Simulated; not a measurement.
System: rock-salt SrTe. Method: HSE06 (PAW).

Run with plane-wave cutoff 500 eV, 6×6×6 k mesh, gaussian smearing 0.02 eV, scalar-relativistic PAW data made under PBE.

Cell (relaxed at this level):

```
SrTe
1.0
    0.00000     3.34741     3.34741
    3.34741     0.00000     3.34741
    3.34741     3.34741     0.00000
Sr Te
1 1
Direct
  0.00000   0.00000   0.00000
  0.50000   0.50000   0.50000
```

**Question.** Predict the band gap.

**Answer.** 
- band gap = 2.48 eV (on the SCF k mesh)

Spin–orbit coupling is not included; with these elements it can move the gap by several tenths of an eV or more.

Computed values are for the static lattice.

Cost on a shared machine: around 6 core-minutes (rough).

The program is a code for electronic structure.
